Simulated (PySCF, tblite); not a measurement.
# C₅H₁₂O: deprotonation, part 3 of 3

tblite 0.8.0 and PySCF 2.14.0. Atoms count from 0.

## 17. Single point (C5H11O−, C[CH-]C(C)(C)O, multiplicity 1): wB97X-D3(BJ)/ma-def2-TZVP

Geometry: PBE0-D3(BJ)/ma-def2-SVP.

The job: settings as JSON, then the geometry in Å.

```
{"job": {"kind": "sp", "xc": "wB97X", "basis": "ma-def2-TZVP", "d3": "d3bj", "grid": 2}, "charge": -1, "multiplicity": 1}
C      1.884653    -0.489670     0.580908
C      0.949808     0.085201    -0.459406
C     -0.528076    -0.106502    -0.244700
C     -1.319234     1.034965    -0.890514
C     -0.993299    -0.270325     1.209909
O     -0.939754    -1.345901    -0.907409
H      1.748229    -1.580908     0.715111
H      2.938166    -0.362583     0.269877
H      1.825726    -0.056709     1.621298
H      1.189334     1.144676    -0.664808
H     -2.393817     0.787110    -0.936635
H     -1.196861     1.977983    -0.329940
H     -0.954065     1.189670    -1.918935
H     -2.082089    -0.454078     1.269273
H     -0.484565    -1.125131     1.680993
H     -0.758415     0.633286     1.798685
H     -0.148304    -1.450574    -1.468867
```

Output:

```text
coarse grid: 13336 points
cycle   1  E = -272.4391431631  dE =  6.178e-01  |g| = 7.619e-01  |ddm| = 3.057e+00
cycle   2  E = -272.4524285017  dE = -1.329e-02  |g| = 8.246e-01  |ddm| = 3.507e+00
cycle   3  E = -272.5782073128  dE = -1.258e-01  |g| = 7.093e-02  |ddm| = 1.686e+00
cycle   4  E = -272.5792208188  dE = -1.014e-03  |g| = 3.975e-02  |ddm| = 3.980e-01
cycle   5  E = -272.5796503728  dE = -4.296e-04  |g| = 1.071e-02  |ddm| = 6.276e-01
cycle   6  E = -272.5797065538  dE = -5.618e-05  |g| = 3.676e-03  |ddm| = 4.737e-01
cycle   7  E = -272.5797226557  dE = -1.610e-05  |g| = 1.968e-03  |ddm| = 4.746e-01
cycle   8  E = -272.5797284712  dE = -5.816e-06  |g| = 6.201e-04  |ddm| = 4.503e-01
final grid: 126344 points
cycle   9  E = -272.5666403640  dE = -7.117e-05  |g| = 5.112e-03  |ddm| = 1.555e-01
cycle  10  E = -272.5666411991  dE = -8.351e-07  |g| = 5.163e-03  |ddm| = 3.350e-02
cycle  11  E = -272.5666458378  dE = -4.639e-06  |g| = 6.186e-04  |ddm| = 2.742e-02
cycle  12  E = -272.5666459634  dE = -1.256e-07  |g| = 2.806e-04  |ddm| = 3.142e-02
cycle  13  E = -272.5666459975  dE = -3.405e-08  |g| = 7.021e-05  |ddm| = 1.809e-02
cycle  14  E = -272.5666460077  dE = -1.027e-08  |g| = 3.530e-05  |ddm| = 1.927e-02
cycle  15  E = -272.5666460105  dE = -2.764e-09  |g| = 1.660e-05  |ddm| = 1.092e-02
converged SCF energy = -272.5666460105
```

It took 22 s on 1 thread of Arm Neoverse V1, shared host; peak memory 1.1 GiB.

## 18. Single point (C₅H₁₁O radical): wB97X-D3(BJ)/ma-def2-TZVP

Geometry: PBE0-D3(BJ)/ma-def2-SVP, that of another charge or spin state.

The job, as its differences from that of step 17:

```diff
@@ -1,2 +1,2 @@
-{"job": {"kind": "sp", "xc": "wB97X", "basis": "ma-def2-TZVP", "d3": "d3bj", "grid": 2}, "charge": -1, "multiplicity": 1}
+{"job": {"kind": "sp", "xc": "wB97X", "basis": "ma-def2-TZVP", "d3": "d3bj", "grid": 2}, "charge": 0, "multiplicity": 2}
 C      1.884653    -0.489670     0.580908
```

Output:

```text
final grid: 126344 points
cycle   1  E = -272.5062094545  dE = -3.379e-02  |g| = 2.563e-01  |ddm| = 2.334e+00
cycle   2  E = -272.5193968438  dE = -1.319e-02  |g| = 1.979e-01  |ddm| = 4.294e-01
cycle   3  E = -272.5387715776  dE = -1.937e-02  |g| = 2.363e-02  |ddm| = 2.440e-01
cycle   4  E = -272.5390413148  dE = -2.697e-04  |g| = 9.723e-03  |ddm| = 4.408e-02
cycle   5  E = -272.5391506687  dE = -1.094e-04  |g| = 2.770e-03  |ddm| = 5.221e-02
cycle   6  E = -272.5391618451  dE = -1.118e-05  |g| = 1.129e-03  |ddm| = 1.271e-02
cycle   7  E = -272.5391635928  dE = -1.748e-06  |g| = 2.866e-04  |ddm| = 5.319e-03
cycle   8  E = -272.5391637048  dE = -1.120e-07  |g| = 1.037e-04  |ddm| = 1.566e-03
cycle   9  E = -272.5391637191  dE = -1.426e-08  |g| = 4.307e-05  |ddm| = 5.043e-04
cycle  10  E = -272.5391637213  dE = -2.231e-09  |g| = 1.827e-05  |ddm| = 1.178e-04
converged SCF energy = -272.5391637213
```

Wall time 35 s (1 thread of Arm Neoverse V1, shared host); peak memory 1.6 GiB.

## 19. Single point (C5H11O−, C[CH-]C(C)(C)O, multiplicity 1): wB97X-D3(BJ)/ma-def2-TZVP in tetrahydrofuran

Geometry: PBE0-D3(BJ)/ma-def2-SVP.

The job, as its differences from that of step 18:

```diff
@@ -1,2 +1,2 @@
-{"job": {"kind": "sp", "xc": "wB97X", "basis": "ma-def2-TZVP", "d3": "d3bj", "grid": 2}, "charge": 0, "multiplicity": 2}
+{"job": {"kind": "sp", "xc": "wB97X", "basis": "ma-def2-TZVP", "d3": "d3bj", "grid": 2, "solvent": "tetrahydrofuran"}, "charge": -1, "multiplicity": 1}
 C      1.884653    -0.489670     0.580908
```

Output:

```text
final grid: 126344 points
cycle   1  E = -272.6437717535  dE = -2.511e-03  |g| = 3.067e-02  |ddm| = 2.869e+00
cycle   2  E = -272.6440586482  dE = -2.869e-04  |g| = 2.405e-02  |ddm| = 7.977e-01
cycle   3  E = -272.6442127155  dE = -1.541e-04  |g| = 4.397e-03  |ddm| = 2.332e-01
cycle   4  E = -272.6442336327  dE = -2.092e-05  |g| = 1.466e-03  |ddm| = 2.845e-01
cycle   5  E = -272.6442353144  dE = -1.682e-06  |g| = 5.244e-04  |ddm| = 6.785e-02
cycle   6  E = -272.6442355763  dE = -2.619e-07  |g| = 2.388e-04  |ddm| = 1.244e-02
cycle   7  E = -272.6442356533  dE = -7.696e-08  |g| = 1.089e-04  |ddm| = 4.915e-03
cycle   8  E = -272.6442356629  dE = -9.618e-09  |g| = 4.335e-05  |ddm| = 2.453e-03
converged SCF energy = -272.6442356629
```

Wall time 20 s (1 thread of Arm Neoverse V1, shared host); peak memory 1.5 GiB.

## 20. Single point (C₅H₁₁O−, C[CH-]C(C)(C)O, multiplicity 1): wB97X-D3(BJ)/ma-def2-TZVP in acetone

Geometry: PBE0-D3(BJ)/ma-def2-SVP.

The job, as its differences from that of step 19:

```diff
@@ -1,2 +1,2 @@
-{"job": {"kind": "sp", "xc": "wB97X", "basis": "ma-def2-TZVP", "d3": "d3bj", "grid": 2, "solvent": "tetrahydrofuran"}, "charge": -1, "multiplicity": 1}
+{"job": {"kind": "sp", "xc": "wB97X", "basis": "ma-def2-TZVP", "d3": "d3bj", "grid": 2, "solvent": "acetone"}, "charge": -1, "multiplicity": 1}
 C      1.884653    -0.489670     0.580908
```

Output:

```text
final grid: 126344 points
cycle   1  E = -272.6524847508  dE = -3.292e-03  |g| = 3.431e-02  |ddm| = 3.101e+00
cycle   2  E = -272.6528976363  dE = -4.129e-04  |g| = 2.664e-02  |ddm| = 8.729e-01
cycle   3  E = -272.6530916260  dE = -1.940e-04  |g| = 5.478e-03  |ddm| = 2.444e-01
cycle   4  E = -272.6531279492  dE = -3.632e-05  |g| = 1.887e-03  |ddm| = 3.225e-01
cycle   5  E = -272.6531310391  dE = -3.090e-06  |g| = 7.579e-04  |ddm| = 6.896e-02
cycle   6  E = -272.6531316571  dE = -6.180e-07  |g| = 3.589e-04  |ddm| = 1.409e-02
cycle   7  E = -272.6531318329  dE = -1.757e-07  |g| = 1.735e-04  |ddm| = 8.646e-03
cycle   8  E = -272.6531318551  dE = -2.225e-08  |g| = 5.365e-05  |ddm| = 4.378e-03
cycle   9  E = -272.6531318594  dE = -4.228e-09  |g| = 1.676e-05  |ddm| = 4.167e-03
converged SCF energy = -272.6531318594
```

Run time: 21 s. Hardware: 1 thread of Arm Neoverse V1, shared host; peak memory 1.6 GiB.

## 21. Single point (C₅H₁₁O radical): wB97X-D3(BJ)/ma-def2-TZVP

Geometry: PBE0-D3(BJ)/ma-def2-SVP, that of another charge or spin state.

The job: settings as JSON, then the geometry in Å.

```
{"job": {"kind": "sp", "xc": "wB97X", "basis": "ma-def2-TZVP", "d3": "d3bj", "grid": 2}, "charge": 0, "multiplicity": 2}
C      2.021622    -0.650299     0.449282
C      1.090315     0.353601    -0.216276
C     -0.401925    -0.030163    -0.238931
C     -1.204385     0.866115    -1.129131
C     -0.961947    -0.118526     1.185191
O     -0.456163    -1.406713    -0.769318
H      1.898841    -1.639446    -0.019006
H      3.080569    -0.347484     0.359718
H      1.803845    -0.764232     1.524820
H      1.393048     0.485131    -1.270408
H      1.186181     1.343672     0.265122
H     -2.093690     1.311369    -0.651165
H     -0.614143     1.642745    -1.645990
H     -2.047135    -0.302856     1.129324
H     -0.513274    -0.948636     1.759092
H     -0.796905     0.824717     1.732743
H     -1.014243    -1.207677    -1.542598
```

Output:

```text
final grid: 126344 points
cycle   1  E = -272.5073758328  dE = -4.060e-02  |g| = 2.329e-01  |ddm| = 9.297e-01
cycle   2  E = -272.5206272026  dE = -1.325e-02  |g| = 1.648e-01  |ddm| = 3.744e-01
cycle   3  E = -272.5338828770  dE = -1.326e-02  |g| = 2.355e-02  |ddm| = 1.808e-01
cycle   4  E = -272.5341427252  dE = -2.598e-04  |g| = 8.770e-03  |ddm| = 2.655e-02
cycle   5  E = -272.5342330680  dE = -9.034e-05  |g| = 3.030e-03  |ddm| = 2.638e-02
cycle   6  E = -272.5342430617  dE = -9.994e-06  |g| = 1.059e-03  |ddm| = 6.119e-03
cycle   7  E = -272.5342446956  dE = -1.634e-06  |g| = 2.406e-04  |ddm| = 3.700e-03
cycle   8  E = -272.5342447890  dE = -9.341e-08  |g| = 9.857e-05  |ddm| = 1.297e-03
cycle   9  E = -272.5342447984  dE = -9.322e-09  |g| = 3.861e-05  |ddm| = 3.136e-04
converged SCF energy = -272.5342447984
```

Run time: 33 s. Hardware: 1 thread of Arm Neoverse V1, shared host; peak memory 1.6 GiB.

## 22. Deprotonation: wB97X-D3(BJ)/ma-def2-TZVP

This step combines the energies above: geometries from PBE0-D3(BJ)/ma-def2-SVP, zero-point and thermal terms from GFN2-xTB.

The job: settings as JSON, then the geometry in Å.

```
{"job": {"kind": "ac", "geom": {"xc": "PBE0", "basis": "ma-def2-SVP", "d3": "d3bj", "grid": 1}, "level": {"xc": "wB97X", "basis": "ma-def2-TZVP", "d3": "d3bj", "solvents": ["tetrahydrofuran", "acetone"]}}, "charge": 0, "multiplicity": 1}
C      1.952061    -0.589507     0.459579
C      0.987638     0.347002    -0.249684
C     -0.493212    -0.064663    -0.191049
C     -1.338937     0.959065    -0.945439
C     -0.988278    -0.204690     1.241490
O     -0.663454    -1.351186    -0.777568
H      1.805556    -1.628612     0.128318
H      2.995564    -0.309463     0.250662
H      1.820610    -0.565525     1.551861
H      1.266982     0.423240    -1.317043
H      1.083469     1.369617     0.154254
H     -2.393454     0.645556    -0.959217
H     -1.277108     1.952793    -0.476115
H     -0.996092     1.061621    -1.988665
H     -2.060820    -0.448156     1.248154
H     -0.457293    -1.015066     1.759823
H     -0.837494     0.730723     1.800950
H     -0.422840    -1.297237    -1.708633
```

Output (the driver's rows laid out field by field):

```text
deprotonation site by site, wB97X-D3(BJ)/ma-def2-TZVP // PBE0-D3(BJ)/ma-def2-SVP

row 1
  formula                 C5H11O
  charge                  -1
  multiplicity            1
  smiles                  CCC(C)(C)[O-]
  kept                    yes
  pieces                  1
  point_group             C1
  atom                    5
  element                 O
  electronic              1612.75
  enthalpy                1579.27
  free_energy             1548.21
  solution                tetrahydrofuran 1335.08, acetone 1310.66
  share_gas               1.0
  share_solution          tetrahydrofuran 1.0, acetone 1.0

row 2
  formula                 C5H11O
  charge                  -1
  multiplicity            1
  smiles                  C[CH-]C(C)(C)O
  kept                    yes
  pieces                  1
  point_group             C1
  atom                    1
  element                 C
  electronic              1738.8
  enthalpy                1698.48
  free_energy             1666.06
  solution                tetrahydrofuran 1478.4, acetone 1457.94
  vertical_detachment_ev  0.748
  share_gas               2.257e-21
  share_solution          tetrahydrofuran 7.788e-26, acetone 1.576e-26

row 3
  formula                 C5H11O
  charge                  -1
  multiplicity            1
  smiles                  [CH2-][C@@](C)(O)CC
  kept                    yes
  pieces                  1
  point_group             C1
  atom                    3
  element                 C
  electronic              1724.66
  enthalpy                1684.69
  free_energy             1652.6
  solution                tetrahydrofuran 1459.04, acetone 1437.86
  vertical_detachment_ev  1.028
  share_gas               5.148e-19
  share_solution          tetrahydrofuran 1.919e-22, acetone 5.194e-23
```

It took 9.7 min on 1 thread of Arm Neoverse V1, shared host; peak memory 1.6 GiB.

Some single points behind these values are not shown above.

Energy needed to remove a proton (kJ/mol, gas phase, 298 K for the thermal columns):

| site | product | electronic | enthalpy | free energy |
| --- | --- | --- | --- | --- |
| O5 | CCC(C)(C)[O-] | 1612.8 | 1579.3 | 1548.2 |
| C1 | C[CH-]C(C)(C)O | 1738.8 | 1698.5 | 1666.1 |
| C3 | [CH2-][C@@](C)(O)CC | 1724.7 | 1684.7 | 1652.6 |

Free energies in a continuum (kJ/mol, same sign; the bare proton is left unsolvated, so these are no solution acidities or basicities): acetone: O5 1310.7, C1 1457.9, C3 1437.9; tetrahydrofuran: O5 1335.1, C1 1478.4, C3 1459.0.

## 23. Summary of results

This closing draws on all 3 parts.

```
                                           quantity                 value
          strongest single infrared mode (GFN2-xTB)  300 cm⁻¹, 112 km/mol
                       zero-point energy (GFN2-xTB)        101.4 kcal/mol
                                        point group                    C1
               rotational constants (main isotopes)  4.55, 2.61, 2.54 GHz
ΔH of deprotonation, O5 (wB97X-D3(BJ)/ma-def2-TZVP)         1579.3 kJ/mol
ΔH of deprotonation, C1 (wB97X-D3(BJ)/ma-def2-TZVP)         1698.5 kJ/mol
ΔH of deprotonation, C3 (wB97X-D3(BJ)/ma-def2-TZVP)         1684.7 kJ/mol
```

All 48 modes are real, so the xTB geometry is a minimum. The strongest single mode, at 300 cm⁻¹, moves mainly H17. Unscaled tight-binding wavenumbers are off by several per cent, some by more. Its intensities can rank the bands wrongly. The optimisation took 3 steps and gained 0.050 eV; among the close pairs (by a distance rule), C4–H16 changed most, from 1.086 to 1.100 Å (PBE0/ma-def2-SVP). At wB97X-D3(BJ)/ma-def2-TZVP the ΔH of deprotonation runs from 1579.3 kJ/mol (O5) to 1698.5 kJ/mol (C1).
